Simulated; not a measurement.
A set of cells, compared by their volume per atom.

Cell A: ZrTa (CsCl type, Pm-3m), 2 atoms in the cell; this is a structure built by hand that this text hasn't matched to a measured one, k-point mesh 14×14×14 on the run's own vectors.
```
CELL_PARAMETERS angstrom
      3.44315     0.00000     0.00000
      0.00000     3.44315     0.00000
      0.00000     0.00000     3.44315
ATOMIC_POSITIONS crystal
  Ta 0.00000 0.00000 0.00000
  Zr 0.50000 0.50000 0.50000
```

Cell B: ZrTa (P4/mmm), 2 atoms in the cell; this is a structure built by hand that this text hasn't matched to a measured one, k-point mesh 16×16×12 on the run's own vectors.
```
CELL_PARAMETERS angstrom
      2.91148     0.00000     0.00000
      0.00000     2.91148     0.00000
      0.00000     0.00000     4.84934
ATOMIC_POSITIONS crystal
  Ta 0.00000 0.00000 0.00000
  Zr 0.50000 0.50000 0.50000
```

Cell C: ZrTa (Pmma), 4 atoms in the cell; this is a structure built by hand that this text hasn't matched to a measured one, k-point mesh 14×10×10 on the run's own vectors.
```xyz
4
Lattice="0.0000 -3.5493 0.0000 -4.7070 0.0000 0.0000 0.0000 0.0000 -4.9567" Properties=species:S:1:pos:R:3 pbc="T T T"
Ta    -3.5303     0.0000    -0.9534
Ta    -1.1768     0.0000    -4.0034
Zr    -3.5303    -1.7747    -3.5836
Zr    -1.1768    -1.7747    -1.3732
```

Computed with an electronic-structure code (plane waves, PAW), the program's default PAW set. Each column's cells are at rest at that level. No structure search was made; lower ones may exist. The meshes named are those of the closing points.

Values (Å³):

```json
[
 {"system": "A", "PBE": "20.41", "r2SCAN (own geometry)": "20.30"},
 {"system": "B", "PBE": "20.55", "r2SCAN (own geometry)": "20.45"},
 {"system": "C", "PBE": "20.70", "r2SCAN (own geometry)": "20.65"}
]
```

With PBE the value is lowest for A and highest for C. With r2SCAN (own geometry) the value is lowest for A and highest for C.

The program is a first-principles code.
